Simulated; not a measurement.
bcc Ni (model structure) was calculated with r²SCAN (plane waves, PAW).

Numerical settings: plane-wave cutoff 500 eV, 36×36×36 k mesh, Fermi–Dirac smearing 0.1 eV, spin-polarised with parallel moments, scalar-relativistic PAW data made under PBE.

Cell (relaxed at this level):

```xyz
1
Lattice="-1.3836 1.3836 1.3836 1.3836 -1.3836 1.3836 1.3836 1.3836 -1.3836" Properties=species:S:1:pos:R:3 pbc="T T T"
Ni     0.0000     0.0000     0.0000
```

Question: What does this level give for the magnetic moment per atom (the cell's total over its atoms)?

Answer: 
- magnetic moment per atom (the cell's total over its atoms) = 0.64 μB

The run finds no gap.

Note: the magnetic order was assumed, not searched for or taken from measurement; the cell keeps the symmetry of its start, so it can be a saddle point.

Moments are spin moments.

A model structure was made by putting elements into a prototype or built by hand; it is no filed structure, need not be a known phase, and can be a saddle point held by its symmetry.
